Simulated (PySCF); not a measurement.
Löwdin shares of the frontier orbitals

Compound: C6H10.
SMILES with atom numbers: `[CH2:1]=[C:2]=[CH:3][CH:4]([CH3:5])[CH3:6]` (hydrogens: H7, H8 on C1; H9 on C3; H10 on C4; H11, H12, H13 on C5; H14, H15, H16 on C6)

Geometry (GFN2-xTB, Å), atoms numbered from 1 in this order:
```xyz
16
C6H10 angstrom
C      3.0334    0.6048    0.1086
C      1.8488    0.2063   -0.2299
C      0.6559   -0.1844   -0.5519
C     -0.5728    0.0395    0.2925
C     -1.5859    0.8825   -0.4828
C     -1.1835   -1.3073    0.6815
H      3.4101    1.5757   -0.1735
H      3.7024   -0.0204    0.6792
H      0.4910   -0.7122   -1.4832
H     -0.2827    0.5768    1.2016
H     -1.8890    0.3692   -1.3937
H     -1.1541    1.8432   -0.7550
H     -2.4722    1.0599    0.1228
H     -2.0656   -1.1580    1.3006
H     -0.4660   -1.9056    1.2391
H     -1.4775   -1.8611   -0.2082
```

Computed, not measured: TDDFT PBE0/def2-SVPD, vertical, gas phase, core orbitals frozen in the response in PySCF.

Frontier orbitals with the atoms that hold most of them (Löwdin shares over 4%, at most four atoms; ? is withheld):

```
orbital  ε (eV)                            atoms
 LUMO+2    0.87   C1 16%, C2 15%, C6 10%, C5 10%
 LUMO+1    0.61    C2 28%, C3 26%, C1 12%, H8 6%
   LUMO       ?                                ?
   HOMO   -7.24     C3 34%, C2 33%, C1 9%, C4 5%
 HOMO-1   -7.54                                ?
 HOMO-2   -9.46  C4 28%, H10 18%, C5 13%, C6 13%
 HOMO-3   -9.73  C5 25%, C6 25%, C4 15%, H12 13%
```

(1) Which atoms hold the LUMO, and with what shares?

(2) Which atoms hold the HOMO-1, and with what shares?

(3) What is the LUMO energy, and the HOMO–LUMO gap?

Results:

(1) C1 (bonded to C and 2 H) 27%; C2 (bonded to 2 C) 26%; C3 (bonded to 2 C and H) 12%; H9 (bonded to C) 8%. By element: carbon 65% or more, hydrogen 8% or more.

(2) C1 (bonded to C and 2 H) 40%; C2 (bonded to 2 C) 33%; C3 (bonded to 2 C and H) 8%; C4 (bonded to 3 C and H) 5%.

(3) ε(LUMO) = 0.37 eV; the gap is 7.61 eV (0.2795 hartree).

Problem. The HOMO–LUMO gap is 7.61 eV. Where does the response calculation put the lowest singlet, and from which orbitals?

Solution. S1 is at 5.79 eV (f = 0.0001), 1.82 eV below the gap, made of HOMO→LUMO (89%). Without the coupling terms of the response equations the lowest excitation would equal the gap.

Problem. One configuration dominates each of S1 and S2. Which, and how do the shares of the two leading atoms of either orbital change from the occupied to the empty one?

Solution. 
- S1 (5.79 eV, f 0.0001), HOMO→LUMO (89%): C3 34% → 12%, C2 33% → 26%, C1 9% → 27%
- S2 (6.35 eV, f 0.0004), HOMO-1→LUMO+1 (93%): C1 40% → 12%, C2 33% → 28%, C3 8% → 26%

The run took 48 s wall on one thread of an Arm Neoverse N1, shared host, and the process peaked at 0.79 GiB of memory.

One conformer stands for the species.
